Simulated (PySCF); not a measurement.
Several orderings of computed values.

All species are isolated and taken at one optimised geometry, non-relativistic unless stated. Electronic properties by PySCF.

The conformers computed, where there is a choice (atom-mapped SMILES and torsion angles):
- `[CH3:1][C:2]#[C:3][C:4]#[C:5][CH2:6][C:7]([F:8])([F:9])[F:10]`: C5–C6–C7–F8 180°
- `[O:1]=[c:2]1[cH:3][cH:4][s:5][c:6]([SH:7])[cH:8]1`: H–S7–C6–S5 180°
- `[CH3:1][S:2][Si@H:3]([O:4][CH:5]=[O:6])[CH:7]1[CH2:8][CH2:9]1`: C1–S2–Si3–O4 177°, S2–Si3–O4–C5 172°, Si3–O4–C5–O6 -2°, S2–Si3–C7–C8 -166°
- `[CH:1]#[C:2][P:3]([CH:4]=[CH2:5])[SiH:6]([CH3:7])[CH3:8]`: C2–P3–C4–C5 13°, C2–P3–Si6–C7 -70°
- `[CH2:1]=[C:2]([O:3][CH3:4])[SiH2:5][O:6][C:7]([CH3:8])=[S:9]`: C1–C2–O3–C4 -3°, C1–C2–Si5–O6 148°, C2–Si5–O6–C7 -55°, Si5–O6–C7–C8 171°
- `[CH3:1][CH2:2][Si:3]1([O:4][CH:5]=[O:6])[CH2:7][S:8][CH2:9]1`: C1–C2–Si3–O4 48°, C2–Si3–O4–C5 45°, Si3–O4–C5–O6 2°
- `[CH3:1][S:2][SiH2:3][CH2:4][SiH3:5]`: C1–S2–Si3–C4 -179°, S2–Si3–C4–Si5 71°
- `[NH2:1][CH:2]=[O:3]`: H–N1–C2–O3 0°, H–N1–C2–O3 180°
- `[CH3:1][SiH2:2][P:3]1[CH:4]=[CH:5][CH2:6][CH:7]=[CH:8]1`: C1–Si2–P3–C4 -171°
- `[CH3:1][CH2:2][p:3]1[cH:4][cH:5][c:6]([CH3:7])[c:8]1[SiH3:9]`: C1–C2–P3–C4 78°
- `[CH3:1][CH2:2][c:3]1[cH:4][c:5]([SiH3:6])[cH:7][p:8]1[CH3:9]`: C1–C2–C3–C4 105°
- `[SiH3:1][CH2:2][C:3]1=[C:4]([S:5][SiH3:6])[SiH2:7][CH2:8]1`: Si1–C2–C3–C4 95°, C3–C4–S5–Si6 164°
- `[CH3:1][SiH2:2][P:3]1[CH:4]=[CH:5][CH:6]([CH3:7])[CH:8]=[CH:9]1`: C1–Si2–P3–C4 -49°

The conformers of `[SiH3]C1=CCP(C2CC2)C1` aren't listed.

(1) Rank by dipole moment, lowest first (PBE0/pcSseg-1 at GFN2-xTB geometries).
A. `CC[Si]1(OC=O)CSC1` (C5H10O2SSi)
B. `CS[Si@H](OC=O)C1CC1` (C5H10O2SSi)
C. `C=C(OC)[SiH2]OC(C)=S` (C5H10O2SSi)
D. `CC#CC#CCC(F)(F)F` (C7H5F3)
E. `C#CP(C=C)[SiH](C)C` (C6H11PSi)
F. `O=c1ccsc(S)c1` (C5H4OS2)
G. `CS[SiH2]C[SiH3]` (C2H10SSi2)
H. `NC=O` (CH3NO)

(2) Rank by HOMO energy, lowest first (PBE0/pcSseg-1 at GFN2-xTB geometries).
A. `CC[Si]1(OC=O)CSC1`
B. `CS[SiH2]C[SiH3]`
C. `[Si@@H](SC)(OC=O)C1CC1`
D. `[SiH3]CC1=C(S[SiH3])[SiH2]C1`
E. `CCp1ccc(C)c1[SiH3]`
F. `C[SiH2]P1C=CCC=C1`
G. `CCC1=CC([SiH3])=CP1C`

(3) Rank by smallest rotational constant, highest first (GFN2-xTB).
A. `CCC1=CC([SiH3])=CP1C` (C7H13PSi)
B. `NC=O` (CH3NO)
C. `C[SiH](C)P(C#C)C=C` (C6H11PSi)
D. `[SiH3]CC1=C(S[SiH3])[SiH2]C1` (C4H12SSi3)

(4) By how much do the two ends of that ranking differ?

(5) Rank by HOMO–LUMO gap, lowest first (PBE0/pcSseg-1 at GFN2-xTB geometries).
A. `NC=O` (CH3NO)
B. `C[SiH2]P1C=CC(C)C=C1` (C7H13PSi)
C. `C[SiH2]P1C=CCC=C1` (C6H11PSi)
D. `[SiH3]C1=CCP(C2CC2)C1` (C7H13PSi)

(6) By how much do the two ends of that ranking differ?

Answers

(1) E (1.21 D), G (1.46 D), A (1.70 D), C (1.92 D), B (2.08 D), D (2.78 D), F (2.95 D), H (3.97 D).

(2) C (-6.92 eV), B (-6.73 eV), E (-6.60 eV), G (-6.50 eV), A (-6.38 eV), D (-6.14 eV), F (-6.01 eV).

(3) B (10.004 GHz), C (0.781 GHz), A (0.587 GHz), D (0.467 GHz).

(4) By 9.537 GHz, between `NC=O` (formamide) and `[SiH3]CC1=C(S[SiH3])[SiH2]C1`.

(5) C (5.72 eV), B (6.06 eV), D (6.65 eV), A (8.36 eV).

(6) By 2.64 eV, between `NC=O` (formamide) and `C[SiH2]P1C=CCC=C1`.

Time and hardware: 14 timed runs behind this (PBE0/pcSseg-1 NMR shielding; inputs of 6 to 22 atoms) needed 3.2 s to 3 min of wall time each (median 77 s), on one thread of various Arm Neoverse and Intel Xeon processors (where recorded). Some hosts were shared, so the times are rough.
